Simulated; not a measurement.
in.yaml

```yaml
crystal:
  periodic: [false, false, false]
  atoms:
    - {symbol: P, position_ang: [0.000000, 0.000000, -1.596600]}
    - {symbol: N, position_ang: [0.000000, 0.000000, -0.006400]}
    - {symbol: Si, position_ang: [0.000000, 0.000000, 1.603000]}
basis:
  gaussian: {orbitals: cc-pVDZ}
total_charge: 1
magnetization: {spin_polarized: true, initial_magnetization: 3}
correlation: {method: bccd, electrons: outside_noble_gas}
output: {forces: true}
```

```sh
$ dft run in.yaml --threads 1 --pin off --events-out ev --progress --plain --max-ram 2393MiB
```

Task: Roughly how long does this take on 1 thread of Arm Neoverse V1, shared host, and how much host memory?

Result: 20 s wall and 0.21 GiB.

```
513 factors; integrals over basis functions are off by at most 8.8e-4 eV
mean field evaluation 1: about -18595.0244 eV, gradient 4.2e1 eV
mean field evaluation 2: about -18595.0321 eV, gradient 4.2e1 eV
mean field evaluation 4: about -18604.3318 eV, gradient 4.8e0 eV
mean field evaluation 8: about -18605.1834 eV, gradient 2.3e0 eV
mean field evaluation 16: about -18605.8381 eV, gradient 3.1e-3 eV
mean field evaluation 32: about -18605.8381 eV, gradient 3.1e-6 eV
mean field evaluation 64: about -18605.8381 eV, gradient 2.3e-3 eV
mean field evaluation 96: about -18605.2707 eV, gradient 5.0e-2 eV
mean field evaluation 128: about -18602.9754 eV, gradient 2.8e0 eV
mean field evaluation 160: about -18600.1991 eV, gradient 7.1e0 eV
...
mean field -18605.83807479 eV, -683.7519377584 hartree, gradient 4.4e-6 eV, S^2 4.274095; 17 other end points of the search recorded, 0 dependent functions left out
determinant -18605.83807479 eV, -683.7519377584 hartree, with singles and doubles -18614.30810491 eV, -684.0632056244 hartree
determinant -18605.27078624 eV, -683.7310902890 hartree, with singles and doubles -18613.26580491 eV, -684.0249018056 hartree
determinant -18604.81312130 eV, -683.7142714124 hartree, with singles and doubles -18613.50861160 eV, -684.0338247869 hartree
determinant -18604.46499998 eV, -683.7014781901 hartree, with singles and doubles -18613.96710184 eV, -684.0506739927 hartree
determinant -18604.18621327 eV, -683.6912329673 hartree, with singles and doubles -18612.28846394 eV, -683.9889851876 hartree
determinant -18603.20237591 eV, -683.6550776112 hartree, with singles and doubles -18611.05692834 eV, -683.9437270889 hartree
determinant -18602.65662352 eV, -683.6350215809 hartree, with singles and doubles -18611.72083031 eV, -683.9681250364 hartree
determinant -18602.34822955 eV, -683.6236883116 hartree, with singles and doubles -18610.24449803 eV, -683.9138708259 hartree
determinant -18605.83807479 eV, -683.7519377584 hartree, with singles and doubles -18614.32071898 eV, -684.0636691828 hartree
determinant -18604.46499998 eV, -683.7014781901 hartree, with singles and doubles -18614.14920518 eV, -684.0573661670 hartree
11 core orbitals not correlated: weight in the atoms' cores, before any rotation towards them, 1.000 or more for the frozen orbitals, at most 0.000 for the correlated occupied ones
reference -18605.83807479 eV, -683.7519377584 hartree; 8, 5 occupied and 31, 34 virtual orbitals, 513 factors
second order -7.29513339 eV of doubles, -0.00000000 eV of singles
...
cycle  10  -8.42568873 eV  change    7.7e-5 eV  update   1.8e-4
cycle  11  -8.42570401 eV  change   -1.5e-5 eV  update   1.1e-4
cycle  12  -8.42560003 eV  change    1.0e-4 eV  update   6.1e-5
cycle  13  -8.42559994 eV  change    9.7e-8 eV  update   3.3e-5
cycle  14  -8.42560667 eV  change   -6.7e-6 eV  update   1.6e-5
cycle  15  -8.42561026 eV  change   -3.6e-6 eV  update   9.6e-6
cycle  16  -8.42561812 eV  change   -7.9e-6 eV  update   3.5e-6
cycle  17  -8.42561722 eV  change    9.0e-7 eV  update   1.8e-6
cycle  18  -8.42561839 eV  change   -1.2e-6 eV  update   1.1e-6
cycle  19  -8.42561848 eV  change   -8.3e-8 eV  update   5.3e-7
WARN: the results are in doubt because among natural orbitals full CI differs from the method by -0.105 eV
the calculation of the forces begins
Total energy: -18614.26369326 eV, -684.0615735263 hartree
Atom 0 at     0.000000     0.000000    -1.596600 Å, force     0.000000     0.000000     0.096431 eV/Å
Atom 1 at     0.000000     0.000000    -0.006400 Å, force    -0.000000    -0.000000    -1.369091 eV/Å
Atom 2 at     0.000000     0.000000     1.603000 Å, force     0.000000    -0.000000     1.272660 eV/Å
Dipole moment:    -0.000000    -0.000000     0.537283 e Å
In doubt: among natural orbitals full CI differs from the method by -0.105 eV
```

Forces (eV/Å):
```
P    0.000  0.000  0.096
N    0.000  0.000 -1.369
Si   0.000  0.000  1.273
```

The singles that turn the determinant into the Brueckner one have T1 = 0.074.
